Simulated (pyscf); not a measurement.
**Routes from InH (SMILES [InH]) [singlet] + H₂S (SMILES S)**

Candidate steps break at most two bonds and form at most two. Each was searched with GFN2-xTB (tblite) first. PySCF, gas phase, ωB97X-D3(BJ)/def2-SVP geometries. Energies: ωB97M-D3(BJ)/def2-TZVP, kcal/mol, from the separated reactants, singlet surface; ΔG‡ with ideal gas, 1 atm, RRHO with modes under 100 cm⁻¹ raised to 100, one conformer, R ln 2 for chiral ones without a mode under 150 cm⁻¹.

| products | type | ΔE‡ | ΔE | ΔG‡ 298 K | ΔG‡ 900 K | ν‡ (cm⁻¹) |
|---|---|---|---|---|---|---|
| HS–In [singlet] + H₂ | four-centre exchange | 2.7 | -27.8 | 10.0 | 26.8 | 1185i |
| HS–InH₂ | insertion | 29.0 | -22.1 | 36.1 | 52.0 | 1208i |

Row 1: On the reactant side the descent ends in a bound adduct, 8.7 kcal/mol under the separated species and 6.7 kcal/mol under the saddle at ωB97X-D3(BJ)/def2-TZVP. Row 2: On the reactant side the descent ends in a bound adduct, 8.7 kcal/mol under the separated species and 33.5 kcal/mol under the saddle at ωB97X-D3(BJ)/def2-TZVP. 

Candidates for which no direct saddle was found, with how the search ended (this doesn't prove that none exists):
- S=InH + H₂: saddle search did not converge

Plain bond fissions and candidates not yet searched are not listed, and one of them may be faster. Each barrier is that of the saddle found; lower ones may exist. Elements past Kr carry the def2 core potentials, without spin-orbit coupling.
